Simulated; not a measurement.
A nudged elastic band was laid between two geometries of C2H5N (8 atoms, charge 0, multiplicity 1).

Method: RKS PBE-D4/def2-TZVP.

| Quantity | Value |
| --- | --- |
| movable images | 5 |
| climbing image | yes |
| spring | 5.0 eV/Å² |
| optimiser | quadratic models (default) |
| start path | through a guess of the saddle point |
| force threshold | 0.05 eV/Å |
| iteration limit | 60 |
| end points | relaxed |

Image 0:

```xyz
8
Properties=species:S:1:pos:R:3
C -0.718 0.757 -0.790
N 0.451 0.316 -0.563
C 0.629 -0.571 0.568
H -1.599 0.499 -0.169
H -0.881 1.430 -1.641
H -0.304 -0.774 1.131
H 1.049 -1.524 0.213
H 1.374 -0.134 1.251
```

Image 6:

```xyz
8
Properties=species:S:1:pos:R:3
C -1.314 0.835 -0.711
N -0.072 0.450 -0.578
C 0.552 -0.441 0.419
H -1.879 0.342 0.122
H 0.600 0.808 -1.265
H -0.228 -0.775 1.114
H 1.004 -1.314 -0.076
H 1.336 0.095 0.975
```

**Question.** Which bonds break or form, and what moves?

**Answer.** Bonds broken: C1–H5. Bonds formed: N2–H5.

**Question.** What energy profile does the band end with?

**Answer.** It converged. The highest image is number 4 of 0 to 6, 3.35 eV above the first end and 1.78 eV above the last; the last end lies 1.58 eV above the first. Neighbouring images differ by up to 1.5 eV, so the band resolves the path poorly. A vibrational analysis at the climbing image gives one clearly imaginary mode, 1875i cm⁻¹: a first-order saddle point. The orbitals stay closed-shell, which can raise the energy where a bond breaks towards radicals; this wasn't checked here.

```json
{"image": "0", "path coordinate (Å)": "0.00", "energy (eV)": "0.00", "C1–H5 (Å)": "1.10", "N2–H5 (Å)": "2.04"}
{"image": "1", "path coordinate (Å)": "0.32", "energy (eV)": "0.15", "C1–H5 (Å)": "1.09", "N2–H5 (Å)": "1.92"}
{"image": "2", "path coordinate (Å)": "0.64", "energy (eV)": "0.93", "C1–H5 (Å)": "1.09", "N2–H5 (Å)": "1.70"}
{"image": "3", "path coordinate (Å)": "0.97", "energy (eV)": "2.40", "C1–H5 (Å)": "1.16", "N2–H5 (Å)": "1.44"}
{"image": "4", "path coordinate (Å)": "1.29", "energy (eV)": "3.35", "C1–H5 (Å)": "1.34", "N2–H5 (Å)": "1.19"}
{"image": "5", "path coordinate (Å)": "1.73", "energy (eV)": "2.22", "C1–H5 (Å)": "1.70", "N2–H5 (Å)": "1.03"}
{"image": "6", "path coordinate (Å)": "2.17", "energy (eV)": "1.58", "C1–H5 (Å)": "1.99", "N2–H5 (Å)": "1.02"}
```

**Question.** What is the geometry of the highest image?

**Answer.** 
```xyz
8
Properties=species:S:1:pos:R:3:forces:R:3
C -1.101 0.777 -0.764 0.02 0.00 0.00
N 0.138 0.434 -0.505 -0.03 0.00 0.00
C 0.634 -0.488 0.527 0.01 0.00 0.00
H -1.918 0.343 -0.124 -0.01 0.00 0.00
H -0.015 1.091 -1.485 0.01 -0.01 0.00
H -0.229 -0.831 1.126 0.00 0.00 0.00
H 1.128 -1.349 0.055 0.00 0.00 0.00
H 1.363 0.024 1.170 0.00 0.00 0.00
```

The run took 63 s on 2 threads of AMD EPYC 7R13 Processor (Zen 3), on a shared host, peak memory 0.19 GiB.
